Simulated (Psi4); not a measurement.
**C3H4O2 (methylglyoxal) at r2SCAN/6-31G(d) (spherical functions)**

Aim: the energy change on altering one bond length of C3H4O2 (methylglyoxal) at r2SCAN/6-31G* (spherical functions), from 2 runs. 

Program for the calculation: Psi4 1.11.

1 further run of the same task is left out (it didn't finish). Runs told in other sessions of the task aren't counted.

## Step 1: The molecule

The species is C3H4O2 (9 atoms), meant as a singlet with charge 0. As SMILES, `CC(=O)C=O`. The coordinates come from a PBE0-D4/def2-TZVP relaxation. This is one conformer, not always the lowest.

Bond lengths: C1–C2 1.491 Å, C2–O3 1.205 Å, C2–C4 1.530 Å, C4–O5 1.197 Å, C1–H6 1.093 Å, C1–H7 1.088 Å, C1–H8 1.093 Å, C4–H9 1.109 Å. Some angles: C1–C2–O3 125.3°, C1–C2–C4 117.2°, O3–C2–C4 117.5°, C2–C4–O5 123.3°, C2–C1–H6 109.8°, C2–C1–H7 110.1°, C2–C1–H8 109.7°, C2–C4–H9 113.2°, O5–C4–H9 123.5°, H6–C1–H7 110.6°.

## Step 2: Energy and gradient at r2SCAN/6-31G(d) (spherical functions)

Input file c3h4o2.xyz:

```xyz
9
C3H4O2
C     -0.026940    -0.969690    -0.648570
C      0.468890    -0.038440     0.405630
O      1.407850    -0.244660     1.131550
C     -0.277070     1.286110     0.575670
O     -1.223590     1.597530    -0.088290
H     -1.078370    -1.207630    -0.467720
H      0.574650    -1.875840    -0.660340
H      0.007560    -0.474410    -1.622670
H      0.147010     1.927040     1.374730
```

Input file run.py:

```python
import psi4

psi4.set_memory(2200000000)
psi4.set_num_threads(1)
psi4.core.set_output_file('run.log', False)

with open('c3h4o2.xyz') as f:
    atoms = ''.join(f.readlines()[2:])
mol = psi4.geometry('0 1\n' + atoms + 'symmetry c1')

psi4.set_options({
    'basis': '6-31G*',
    'reference': 'rks',
    'puream': True,
    'e_convergence': 1e-09,
    'd_convergence': 1e-08,
    'scf_type': 'pk',
    'dft_radial_points': 99,
    'dft_spherical_points': 590,
})

e, wfn = psi4.gradient("R2SCAN", return_wfn=True)
psi4.oeprop(wfn, "MAYER_INDICES", "WIBERG_LOWDIN_INDICES", "QUADRUPOLE", title="R2SCAN")
print('gradient / Eh bohr^-1')
print(e.np.round(6))
print(f'energy = {wfn.energy():.10f} Eh')
for k, v in sorted(psi4.core.scalar_variables().items()):
    print(f'{k:45s} {v:18.10f}')
```

Command:

```sh
$ python run.py
```

run.log:

```text
[...]
  Running in c1 symmetry.
[...]
  Nuclear repulsion =  160.594026032658007
[...]
  Multiplicity = 1
[...]
  Nalpha       = 19
  Nbeta        = 19
[...]
    Number of basis functions: 78
[...]
   @RKS iter   1:  -266.73740195962432   -3.06943e-01   9.71967e-03 ADIIS/DIIS
[...]
   @RKS iter  12:  -266.99485855034408   -1.76215e-12   4.76115e-09 DIIS
[...]
    Orbital Energies [Eh]
    ---------------------
    Doubly Occupied:
       1A    -19.003799     2A    -18.991495     3A    -10.150359
       4A    -10.147827     5A    -10.054569     6A     -1.048909
       7A     -1.031788     8A     -0.736896     9A     -0.641984
      10A     -0.519323    11A     -0.459944    12A     -0.439540
      13A     -0.439261    14A     -0.402203    15A     -0.383430
      16A     -0.379585    17A     -0.349901    18A     -0.281287
      19A     -0.217332
[...]
  @RKS Final Energy:  -266.99485855034408
   => Energetics <=
    Nuclear Repulsion Energy =            160.5940260326580074
    One-Electron Energy =                -681.1930290449325867
    Two-Electron Energy =                 288.3780148996143566
    DFT Exchange-Correlation Energy =     -34.7738704376838328
    Empirical Dispersion Energy =           0.0000000000000000
    VV10 Nonlocal Energy =                  0.0000000000000000
    Total Energy =                       -266.9948585503440768
[...]
  -Total Gradient:
     Atom            X                  Y                   Z
    ------   -----------------  -----------------  -----------------
       1        0.001753962770     0.000555159718     0.001982858126
       2        0.012319480783    -0.004708178312     0.008182544051
       3       -0.019344948900     0.004631152085    -0.014726197470
       4       -0.014420929045     0.005398091810    -0.009667389192
       5        0.020110932896    -0.006616675715     0.014105432667
       6        0.002960992736     0.000962143238     0.000022740912
       7       -0.001459920102     0.002545670102     0.000270359391
       8        0.000214157953    -0.000892929894     0.002978617725
       9       -0.002165135234    -0.001864642568    -0.003172786592
[...]
 Multipole Moments:
 ------------------------------------------------------------------------------------
     Multipole            Electronic (a.u.)      Nuclear  (a.u.)        Total (a.u.)
 ------------------------------------------------------------------------------------
 L = 1.  Multiply by 2.5417464519 to convert [e a0] to [Debye]
 Dipole X            :          0.4497628           -0.5651888           -0.1154259
 Dipole Y            :          2.4765334           -2.7402459           -0.2637125
 Dipole Z            :          2.0129273           -2.2920277           -0.2791005
 Magnitude           :                                                    0.4009545
 L = 2.  Multiply by 1.3450342976 to convert [e a0^2] to [Debye ang]
 Quadrupole XX       :       -135.4139401          110.7648613          -24.6490788
 Quadrupole XY       :         76.2624698          -73.4624008            2.8000691
[...]
```

On the terminal:

```text
gradient / Eh bohr^-1
[[ 1.7540e-03  5.5500e-04  1.9830e-03]
 [ 1.2319e-02 -4.7080e-03  8.1830e-03]
 [-1.9345e-02  4.6310e-03 -1.4726e-02]
 [-1.4421e-02  5.3980e-03 -9.6670e-03]
 [ 2.0111e-02 -6.6170e-03  1.4105e-02]
 [ 2.9610e-03  9.6200e-04  2.3000e-05]
 [-1.4600e-03  2.5460e-03  2.7000e-04]
 [ 2.1400e-04 -8.9300e-04  2.9790e-03]
 [-2.1650e-03 -1.8650e-03 -3.1730e-03]]
energy = -266.9948585503 Eh
CURRENT ENERGY                                   -266.9948585503
CURRENT REFERENCE ENERGY                         -266.9948585503
DD SOLVATION ENERGY                                 0.0000000000
DFT FUNCTIONAL TOTAL ENERGY                      -266.9948585503
DFT TOTAL ENERGY                                 -266.9948585503
DFT VV10 ENERGY                                     0.0000000000
DFT XC ENERGY                                     -34.7738704377
GRID ELECTRONS ALPHA                               19.0000003388
GRID ELECTRONS BETA                                19.0000003388
GRID ELECTRONS TOTAL                               38.0000006776
NUCLEAR REPULSION ENERGY                          160.5940260327
ONE-ELECTRON ENERGY                              -681.1930290449
PCM POLARIZATION ENERGY                             0.0000000000
PE ENERGY                                           0.0000000000
SCF ITERATION ENERGY                             -266.9948585503
SCF ITERATIONS                                     12.0000000000
SCF TOTAL ENERGY                                 -266.9948585503
TWO-ELECTRON ENERGY                               288.3780148996
XC GRID RADIAL POINTS                              99.0000000000
XC GRID SPHERICAL POINTS                          590.0000000000
XC GRID TOTAL POINTS                           492287.0000000000
```

Wall time 33 s (1 thread of AMD EPYC 9R45 (Zen 5), shared host); peak memory 1.5 GiB.

## Step 3: The distorted shape

Input file job.inp:

```
memory 2200 mb

molecule {
  0 1
  C
  C 1 r2
  O 2 r3 1 a3
  C 2 r4 3 a4 1 d4
  O 4 r5 2 a5 3 d5
  H 1 r6 2 a6 3 d6
  H 1 r7 6 a7 2 d7
  H 1 r8 6 a8 2 d8
  H 4 r9 5 a9 2 d9

  r2 = 1.491446
  r3 = 1.20463
  a3 = 125.32286
  r4 = 1.529641
  a4 = 117.4754
  d4 = -179.94701
  r5 = 1.197383
  a5 = 123.30322
  d5 = -179.95449
  r6 = 1.093082
  a6 = 109.80094
  d6 = 122.89595
  r7 = 1.6316
  a7 = 110.63693
  d7 = 121.75011
  r8 = 1.093327
  a8 = 106.04361
  d8 = -118.39683
  r9 = 1.108662
  a9 = 123.48205
  d9 = -179.99386
  symmetry c1
  no_reorient
  no_com
}

set basis 6-31G*
set puream true
set e_convergence 1e-09
set d_convergence 1e-08
set scf_type pk
set dft_radial_points 99
set dft_spherical_points 590

E, wfn = gradient('r2scan', return_wfn=True)
oeprop(wfn, 'LOWDIN_CHARGES', 'WIBERG_LOWDIN_INDICES', 'MULLIKEN_CHARGES')
print_variables()
```

Command:

```sh
$ psi4 -i job.inp -o job.out -n 1
```

job.out, cut to the lines that bear on the results:

```text
[...]
  Running in c1 symmetry.
[...]
  Nuclear repulsion =  158.852326197598444
[...]
  Multiplicity = 1
[...]
  Nalpha       = 19
  Nbeta        = 19
[...]
    Number of basis functions: 78
[...]
   @RKS iter   1:  -266.63419082885071   -3.57194e-01   9.79983e-03 ADIIS/DIIS
[...]
   @RKS iter  13:  -266.91856079236220   -1.81899e-12   1.82611e-09 DIIS
[...]
  @RKS Final Energy:  -266.91856079236220
   => Energetics <=
    Nuclear Repulsion Energy =            158.8523261975984440
    One-Electron Energy =                -677.6173581153664145
    Two-Electron Energy =                 286.4822638883162540
    DFT Exchange-Correlation Energy =     -34.6357927629105049
    Empirical Dispersion Energy =           0.0000000000000000
    VV10 Nonlocal Energy =                  0.0000000000000000
    Total Energy =                       -266.9185607923622001
[...]
 Multipole Moments:
 ------------------------------------------------------------------------------------
     Multipole            Electronic (a.u.)      Nuclear  (a.u.)        Total (a.u.)
 ------------------------------------------------------------------------------------
 L = 1.  Multiply by 2.5417464519 to convert [e a0] to [Debye]
 Dipole X            :          0.0056062           -0.0015116            0.0040946
 Dipole Y            :          1.3968073           -1.2876838            0.1091235
 Dipole Z            :          3.3861304           -3.6844872           -0.2983568
 Magnitude           :                                                    0.3177129
[...]
  -Total Gradient:
     Atom            X                  Y                   Z
    ------   -----------------  -----------------  -----------------
       1        0.000965589768     0.064638133863     0.025229731907
       2        0.000188648177     0.001775769727     0.011336645757
       3       -0.000022746775     0.017172996251    -0.016445775611
       4       -0.000035197821     0.013543185175    -0.006430627664
       5        0.000023433053    -0.022301630952     0.011918999903
       6        0.003891255390     0.005594521827     0.004983321434
       7       -0.001308206998    -0.088253056555    -0.032056787917
       8       -0.003694677187     0.005763785092     0.004999739528
       9       -0.000008253773     0.001973073644    -0.003593469995
[...]
  Mulliken Charges: (a.u.)
   Center  Symbol    Alpha    Beta     Spin     Total
[...]
```

Wall time 35 s (1 thread of AMD EPYC 9R45 (Zen 5), shared host); peak memory 1.5 GiB.

## Step 4: What came out

At r2SCAN/6-31G* (spherical functions):

| quantity | value |
| --- | --- |
| first shape: total energy | -266.99486 Eh |
| first shape: dipole moment | 1.02 D |
| first shape: HOMO energy | -5.91 eV |
| first shape: LUMO energy | -3.42 eV |
| first shape: HOMO–LUMO gap | 2.49 eV |
| first shape: largest force on an atom | 1.308 eV/Å |
| distorted shape: total energy | -266.91856 Eh |
| distorted shape: dipole moment | 0.81 D |
| distorted shape: HOMO energy | -6.02 eV |
| distorted shape: LUMO energy | -3.53 eV |
| distorted shape: HOMO–LUMO gap | 2.49 eV |
| distorted shape: largest force on an atom | 4.829 eV/Å |
| energy change with the C1–H7 bond stretched from 1.088 to 1.632 Å | 2.076 eV |

One bond (distorted shape) is far stretched, which a spin-restricted single reference describes badly; a broken-symmetry solution may lie lower. With the C1–H7 bond stretched from 1.088 to 1.632 Å the energy rises by 2.08 eV (48 kcal/mol). The first shape isn't relaxed at this level, so the change isn't measured from a minimum. A restricted reference can't describe the breaking bond well at this length. The largest force (first shape) is 1.31 eV/Å: the shape isn't a stationary point for this species at this level. Mulliken charges (distorted shape) run from -0.53 on C1 to +0.39 on C2; they depend strongly on the basis.
